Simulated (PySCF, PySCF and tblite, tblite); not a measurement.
# C3H8O: conformers and averaged spectra, part 2 of 3

PySCF and tblite. Atoms count from 0. The steps go on from the part before.

## 8. Single-point energy, conformer 2: CAM-B3LYP/def2-TZVP

Job settings and geometry (Å):

```
{"job": {"xc": "CAM-B3LYP", "basis": "def2-TZVP", "kind": "sp"}, "charge": 0, "multiplicity": 1}
C     -1.804665     0.192875    -0.004802
C     -0.432439    -0.249221     0.441344
O      0.453125    -0.152808    -0.636158
C      1.750170    -0.540906    -0.322608
H     -1.775251     1.231703    -0.365036
H     -2.165806    -0.442386    -0.827222
H     -2.523085     0.131244     0.825934
H     -0.466772    -1.292705     0.821842
H     -0.080037     0.378814     1.287671
H      1.803855    -1.601263    -0.002980
H      2.185640     0.075876     0.489907
H      2.370732    -0.418129    -1.221602
```

The program printed:

```text
coarse grid: 9304 points
cycle   1  E = -194.2638043600  dE =  3.320e-01  |g| = 5.818e-01  |ddm| = 2.225e+00
cycle   2  E = -194.2292956813  dE =  3.451e-02  |g| = 7.553e-01  |ddm| = 9.586e-01
cycle   3  E = -194.3254619472  dE = -9.617e-02  |g| = 5.037e-02  |ddm| = 5.895e-01
cycle   4  E = -194.3258366722  dE = -3.747e-04  |g| = 2.206e-02  |ddm| = 3.612e-02
cycle   5  E = -194.3259439723  dE = -1.073e-04  |g| = 3.939e-03  |ddm| = 1.495e-02
cycle   6  E = -194.3259474574  dE = -3.485e-06  |g| = 5.235e-04  |ddm| = 3.056e-03
final grid: 87808 points
cycle   7  E = -194.3226532555  dE = -3.665e-05  |g| = 4.028e-03  |ddm| = 2.872e-02
cycle   8  E = -194.3226536965  dE = -4.410e-07  |g| = 3.897e-03  |ddm| = 4.899e-03
cycle   9  E = -194.3226566827  dE = -2.986e-06  |g| = 5.132e-04  |ddm| = 1.972e-03
cycle  10  E = -194.3226567174  dE = -3.471e-08  |g| = 2.276e-04  |ddm| = 4.457e-04
cycle  11  E = -194.3226567274  dE = -1.000e-08  |g| = 1.947e-05  |ddm| = 2.332e-04
cycle  12  E = -194.3226567275  dE = -8.879e-11  |g| = 8.773e-06  |ddm| = 2.518e-05
converged SCF energy = -194.3226567275
```

Wall time 5.3 s (1 thread of Arm Neoverse V2, shared host); peak memory 0.77 GiB.

This run: HOMO -8.83 eV, LUMO 2.09 eV; dipole 1.13 D.

## 9. Couplings, conformer 1: B3LYP/pcJ-1

Job settings and geometry (Å):

```
{"job": {"xc": "B3LYP", "basis": "pcJ-1", "kind": "j"}, "charge": 0, "multiplicity": 1}
C      1.395533    -0.435890     0.031057
C      0.492626     0.782511     0.112022
O     -0.660524     0.695671    -0.678807
C     -1.630882    -0.182329    -0.203872
H      2.323171    -0.261845     0.598034
H      0.919014    -1.336246     0.448205
H      1.664555    -0.644794    -1.015728
H      1.036298     1.670306    -0.247971
H      0.217223     0.980380     1.169774
H     -2.523620    -0.067921    -0.834494
H     -1.914484     0.042352     0.844040
H     -1.317713    -1.242882    -0.248288
```

The program printed:

```text
coarse grid: 9304 points
cycle   1  E = -194.2416935205  dE =  2.087e-01  |g| = 6.109e-01  |ddm| = 2.424e+00
cycle   2  E = -194.1495320743  dE =  9.216e-02  |g| = 9.394e-01  |ddm| = 1.357e+00
cycle   3  E = -194.3119488991  dE = -1.624e-01  |g| = 9.292e-02  |ddm| = 9.343e-01
cycle   4  E = -194.3132139745  dE = -1.265e-03  |g| = 4.260e-02  |ddm| = 7.471e-02
cycle   5  E = -194.3136167409  dE = -4.028e-04  |g| = 5.975e-03  |ddm| = 2.979e-02
cycle   6  E = -194.3136235647  dE = -6.824e-06  |g| = 8.998e-04  |ddm| = 4.415e-03
final grid: 87808 points
cycle   7  E = -194.3562370860  dE = -9.717e-05  |g| = 6.868e-03  |ddm| = 1.444e-02
cycle   8  E = -194.3562294806  dE =  7.605e-06  |g| = 9.206e-03  |ddm| = 8.839e-03
cycle   9  E = -194.3562460427  dE = -1.656e-05  |g| = 9.903e-04  |ddm| = 5.397e-03
cycle  10  E = -194.3562461570  dE = -1.143e-07  |g| = 5.789e-04  |ddm| = 1.253e-03
cycle  11  E = -194.3562462247  dE = -6.773e-08  |g| = 2.610e-05  |ddm| = 4.644e-04
cycle  12  E = -194.3562462248  dE = -1.136e-10  |g| = 1.314e-05  |ddm| = 2.814e-05
converged SCF energy = -194.3562462248

Indirect spin-spin couplings (Hz)
  i      j    bonds     total        FC       PSO       DSO        SD
  0 C    1 C    1     39.174    39.644    -0.664     0.193         -
  0 C    2 O    2     -1.147    -1.352     0.194     0.011         -
  0 C    3 C    3      0.920     0.929     0.011    -0.020         -
  0 C    4 H    1    130.012   128.122     1.304     0.586         -
  0 C    5 H    1    131.630   129.741     1.256     0.632         -
  0 C    6 H    1    134.351   132.570     1.161     0.620         -
  0 C    7 H    2     -1.689    -1.564     0.091    -0.216         -
  0 C    8 H    2      0.389     0.477     0.111    -0.199         -
  0 C    9 H    4     -0.317    -0.287     0.340    -0.371         -
  0 C   10 H    4      0.762     0.763     0.164    -0.164         -
  1 C    2 O    1     23.391    23.435     0.076    -0.120         -
  1 C    3 C    2     -2.412    -2.072    -0.285    -0.055         -
  1 C    4 H    2      0.779     0.757     0.157    -0.135         -
  1 C    5 H    2     -5.195    -5.115     0.075    -0.155         -
  1 C    6 H    2     -5.761    -5.704     0.084    -0.141         -
  1 C    7 H    1    149.010   147.990     0.090     0.930         -
  1 C    8 H    1    139.254   138.151     0.131     0.972         -
  1 C    9 H    3     13.064    13.137     0.561    -0.634         -
  1 C   10 H    3      4.234     4.238     0.020    -0.025         -
  1 C   11 H    3      0.819     0.906     0.048    -0.135         -
  2 O    3 C    1     24.168    24.183     0.088    -0.103         -
  2 O    4 H    3     -6.355    -6.553    -0.069     0.267         -
  2 O    5 H    3     -1.409    -1.334    -0.149     0.075         -
  2 O    6 H    3     -1.004    -0.937    -0.071     0.004         -
  2 O    7 H    2    -15.052   -14.548    -0.566     0.061         -
  2 O    8 H    2     -2.344    -1.817    -0.670     0.143         -
  2 O    9 H    2    -15.061   -14.409    -0.759     0.106         -
  2 O   10 H    2     -2.770    -2.114    -0.832     0.177         -
  2 O   11 H    2     -3.307    -2.712    -0.770     0.175         -
  3 C    7 H    3     11.429    11.504     0.584    -0.659         -
  3 C    8 H    3      4.753     4.738     0.041    -0.026         -
  3 C    9 H    1    149.811   148.789     0.311     0.712         -
  3 C   10 H    1    140.033   138.918     0.351     0.765         -
  3 C   11 H    1    142.866   141.751     0.347     0.768         -
  4 H    5 H    2    -14.999   -15.108     2.614    -2.504         -
  4 H    6 H    2    -14.659   -14.744     2.703    -2.618         -
  4 H    7 H    3      3.063     3.156     0.333    -0.425         -
  4 H    8 H    3      1.534     1.617     0.422    -0.505         -
  4 H    9 H    5     -0.219    -0.109     1.529    -1.638         -
  4 H   10 H    5     -0.181    -0.089     0.956    -1.048         -
  4 H   11 H    5     -0.297    -0.238     1.006    -1.066         -
  5 H    6 H    2    -12.533   -12.641     2.571    -2.462         -
  5 H    7 H    3     16.759    16.904     2.731    -2.876         -
  5 H    8 H    3      5.489     5.597     0.353    -0.462         -
  5 H    9 H    5     -0.199    -0.108     1.041    -1.131         -
  6 H    7 H    3      4.692     4.802     0.490    -0.600         -
  6 H    8 H    3     15.261    15.395     2.722    -2.856         -
  7 H    8 H    2    -13.663   -13.689     1.993    -1.967         -
  7 H    9 H    4      0.162     0.282     1.947    -2.068         -
  7 H   10 H    4     -0.396    -0.239     1.602    -1.760         -
  7 H   11 H    4     -0.800    -0.626     1.991    -2.165         -
  8 H    9 H    4     -0.522    -0.363     1.684    -1.844         -
  8 H   10 H    4      0.282     0.209    -1.572     1.646         -
  8 H   11 H    4      0.425     0.571     0.681    -0.827         -
  9 H   10 H    2    -12.964   -12.928     2.428    -2.465         -
  9 H   11 H    2    -12.353   -12.333     2.402    -2.421         -
 10 H   11 H    2     -8.844    -8.856     2.271    -2.260         -
```

Wall time 12 s (1 thread of Arm Neoverse V2, shared host); peak memory 0.76 GiB.

This run: HOMO -7.05 eV, LUMO 1.24 eV; dipole 1.28 D.

## 10. Couplings, conformer 2: B3LYP/pcJ-1

Job settings and geometry (Å):

```
{"job": {"xc": "B3LYP", "basis": "pcJ-1", "kind": "j"}, "charge": 0, "multiplicity": 1}
C     -1.804665     0.192875    -0.004802
C     -0.432439    -0.249221     0.441344
O      0.453125    -0.152808    -0.636158
C      1.750170    -0.540906    -0.322608
H     -1.775251     1.231703    -0.365036
H     -2.165806    -0.442386    -0.827222
H     -2.523085     0.131244     0.825934
H     -0.466772    -1.292705     0.821842
H     -0.080037     0.378814     1.287671
H      1.803855    -1.601263    -0.002980
H      2.185640     0.075876     0.489907
H      2.370732    -0.418129    -1.221602
```

The program printed:

```text
coarse grid: 9304 points
cycle   1  E = -194.2423089870  dE =  2.188e-01  |g| = 6.150e-01  |ddm| = 2.428e+00
cycle   2  E = -194.1392602343  dE =  1.030e-01  |g| = 9.686e-01  |ddm| = 1.402e+00
cycle   3  E = -194.3138323216  dE = -1.746e-01  |g| = 8.894e-02  |ddm| = 9.704e-01
cycle   4  E = -194.3149660742  dE = -1.134e-03  |g| = 4.209e-02  |ddm| = 7.088e-02
cycle   5  E = -194.3153611987  dE = -3.951e-04  |g| = 4.862e-03  |ddm| = 2.835e-02
cycle   6  E = -194.3153655538  dE = -4.355e-06  |g| = 1.315e-03  |ddm| = 3.591e-03
final grid: 87808 points
cycle   7  E = -194.3584253446  dE = -9.735e-05  |g| = 6.709e-03  |ddm| = 1.365e-02
cycle   8  E = -194.3584189707  dE =  6.374e-06  |g| = 8.655e-03  |ddm| = 8.972e-03
cycle   9  E = -194.3584342387  dE = -1.527e-05  |g| = 9.031e-04  |ddm| = 5.171e-03
cycle  10  E = -194.3584343179  dE = -7.921e-08  |g| = 5.980e-04  |ddm| = 1.180e-03
cycle  11  E = -194.3584343883  dE = -7.035e-08  |g| = 3.913e-05  |ddm| = 4.770e-04
cycle  12  E = -194.3584343886  dE = -2.966e-10  |g| = 1.573e-05  |ddm| = 3.562e-05
converged SCF energy = -194.3584343886

Indirect spin-spin couplings (Hz)
  i      j    bonds     total        FC       PSO       DSO        SD
  0 C    1 C    1     42.579    43.037    -0.649     0.191         -
  0 C    2 O    2    -10.546   -10.713     0.171    -0.004         -
  0 C    3 C    3      6.388     6.430     0.065    -0.107         -
  0 C    4 H    1    134.601   132.852     1.136     0.613         -
  0 C    5 H    1    134.644   132.894     1.138     0.612         -
  0 C    6 H    1    130.030   128.151     1.299     0.580         -
  0 C    7 H    2     -2.037    -1.945     0.126    -0.218         -
  0 C    8 H    2     -2.042    -1.950     0.125    -0.217         -
  0 C    9 H    4     -0.367    -0.341     0.280    -0.306         -
  0 C   10 H    4     -0.366    -0.340     0.280    -0.306         -
  0 C   11 H    4      0.413     0.434     0.341    -0.361         -
  1 C    2 O    1     22.540    22.268     0.393    -0.121         -
  1 C    3 C    2     -1.991    -1.626    -0.314    -0.051         -
  1 C    4 H    2     -6.163    -6.096     0.087    -0.154         -
  1 C    5 H    2     -6.138    -6.070     0.087    -0.155         -
  1 C    6 H    2      1.162     1.163     0.147    -0.148         -
  1 C    7 H    1    141.209   140.104     0.128     0.976         -
  1 C    8 H    1    141.216   140.112     0.127     0.977         -
  1 C    9 H    3      2.540     2.601    -0.001    -0.060         -
  1 C   10 H    3      2.817     2.874    -0.008    -0.049         -
  1 C   11 H    3     13.870    13.934     0.573    -0.637         -
  2 O    3 C    1     23.416    23.276     0.240    -0.101         -
  2 O    4 H    3     -2.103    -2.016    -0.057    -0.030         -
  2 O    5 H    3     -2.041    -1.954    -0.058    -0.028         -
  2 O    6 H    3    -14.748   -14.810    -0.197     0.259         -
  2 O    7 H    2     -3.030    -2.533    -0.639     0.142         -
  2 O    8 H    2     -3.036    -2.540    -0.637     0.141         -
  2 O    9 H    2     -3.052    -2.419    -0.814     0.180         -
  2 O   10 H    2     -2.993    -2.352    -0.821     0.180         -
  2 O   11 H    2    -14.354   -13.755    -0.710     0.111         -
  3 C    4 H    4     -0.414    -0.392     0.325    -0.347         -
  3 C    5 H    4     -0.414    -0.392     0.325    -0.347         -
  3 C    6 H    4      1.144     1.155     0.377    -0.388         -
  3 C    7 H    3      2.371     2.415     0.020    -0.063         -
  3 C    8 H    3      2.383     2.426     0.021    -0.064         -
  3 C    9 H    1    141.723   140.621     0.357     0.744         -
  3 C   10 H    1    141.418   140.314     0.359     0.745         -
  3 C   11 H    1    149.633   148.613     0.319     0.701         -
  4 H    5 H    2    -13.168   -13.255     2.618    -2.530         -
  4 H    6 H    2    -14.157   -14.235     2.750    -2.672         -
  4 H    7 H    3     15.768    15.906     2.757    -2.894         -
  4 H    8 H    3      5.339     5.454     0.430    -0.545         -
  4 H   11 H    5     -0.182    -0.086     0.907    -1.003         -
  5 H    6 H    2    -14.138   -14.216     2.750    -2.673         -
  5 H    7 H    3      5.408     5.522     0.425    -0.539         -
  5 H    8 H    3     15.805    15.943     2.755    -2.893         -
  5 H   11 H    5     -0.180    -0.084     0.919    -1.015         -
  6 H    7 H    3      2.180     2.278     0.392    -0.490         -
  6 H    8 H    3      2.242     2.340     0.381    -0.479         -
  6 H    9 H    5     -0.266    -0.179     0.978    -1.064         -
  6 H   10 H    5     -0.267    -0.181     0.970    -1.056         -
  7 H    8 H    2     -9.714    -9.785     1.877    -1.807         -
  7 H    9 H    4      0.254     0.230    -1.332     1.356         -
  7 H   10 H    4      0.729     0.851     0.636    -0.758         -
  7 H   11 H    4     -0.645    -0.481     1.770    -1.935         -
  8 H    9 H    4      0.726     0.850     0.683    -0.808         -
  8 H   10 H    4      0.248     0.219    -1.368     1.397         -
  8 H   11 H    4     -0.622    -0.457     1.750    -1.914         -
  9 H   10 H    2     -9.270    -9.276     2.326    -2.320         -
  9 H   11 H    2    -12.161   -12.125     2.476    -2.512         -
 10 H   11 H    2    -12.220   -12.184     2.472    -2.508         -
```

It took 11 s on 1 thread of Arm Neoverse V2, shared host; peak memory 0.76 GiB.

Key values: HOMO -7.08 eV, LUMO 1.30 eV; dipole 1.17 D.

[end of part 2 of 3]
